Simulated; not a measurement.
Two isomers of C4H5N: A = `N#CC1CC1`, B = `C=CN1C=C1`.

Program: an electronic-structure code. Geometries: PBE0-D4/def2-TZVP. ΔE: electronic, gas phase. CCSD(T)/CBS is the MP2 limit (def2-TZVPP, def2-QZVPP) plus CCSD(T) − MP2 in def2-TZVPP, frozen cores. This one scheme is used for every species. DFT in def2-TZVPP. B3LYP here is the variant with VWN-RPA as its local correlation; programs differ in this. Each species was taken in one conformer, which may not be the lowest.

(1) Which isomer does CCSD(T)/CBS put lower? Give the gap. (Estimate.)

(2) Give E(B) − E(A) in kJ/mol with B3LYP, LDA (SPW92), CCSD(T)/def2-TZVPP, PBE-D4, r2SCAN-D4, HF/def2-TZVPP, CCSD(T)/def2-SVP. (An estimate is asked.)

(3) Does the order hold for the free energy at 298.15 K (harmonic terms from PBE0-D4)? (An estimate is asked.)

Largest T1 diagnostic: 0.012.

Answers

(1) Computed: A, by 319.0 kJ/mol.

(2) The program gave: B3LYP 318.1, LDA (SPW92) 297.8, CCSD(T)/def2-TZVPP 329.6, PBE-D4 305.3, r2SCAN-D4 320.9, HF/def2-TZVPP 357.8, CCSD(T)/def2-SVP 343.8. None reverses the order clearly.

(3) The calculation gave: Yes: G(B) − G(A) = +305.8 kJ/mol, for one conformer each.

Leaving LDA and LC-ωPBE aside and taking each functional with its dispersion term where it has one, the values, not all of them listed here, spread over 38.3 kJ/mol, from BLYP-D4 to PBE-QIDH. LDA lies −9.3 kJ/mol from PBE without D4. From BLYP to BHLYP (50 % exact exchange), in def2-TZVPP and without D4, E(B) − E(A) moves by +28.9 kJ/mol.

Wall-clock times of runs on species here (10 atoms): BLYP-D4/def2-TZVPP single point (2 runs), 1.1 to 3 s each; PBE0-D4/def2-TZVPP single point (2 runs), 1.5 to 4 s each; PBE0-D4/def2-TZVP relaxation (2 runs), 11 to 61 s each; PBE0-D4/def2-TZVP vibrational analysis (2 runs), 76 s to 3.2 min each. They ran on 2 to 4 threads of Arm Neoverse V1 or Arm Neoverse V2. The hosts were shared, so the times are rough. The program was a development build.
